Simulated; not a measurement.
We consider bcc Li, described by PBE (PAW).

A relaxed, unreconstructed slab of the (111) face has 18 atoms, two equal faces of 20.422 Å² each and an energy of -3682.9960 eV. A bulk cell of 3 atoms with the same orientation and in-plane k mesh has -614.0602 eV. Energies are extrapolated to zero smearing.

Run with plane-wave cutoff 500 eV, 18×18×1 k mesh (along the axes of the cell as run), Fermi–Dirac smearing 0.1 eV, scalar-relativistic PAW data made under PBE.

Worked out: γ = (E_slab − N E_bulk per atom)/2A = [-3682.9960 − 18 × (-614.0602/3)]/(2 × 20.422) = 0.0334 eV/Å². With 16.022 J/m² per eV/Å² this is 0.54 J/m², or 0.68 eV per surface cell and face.
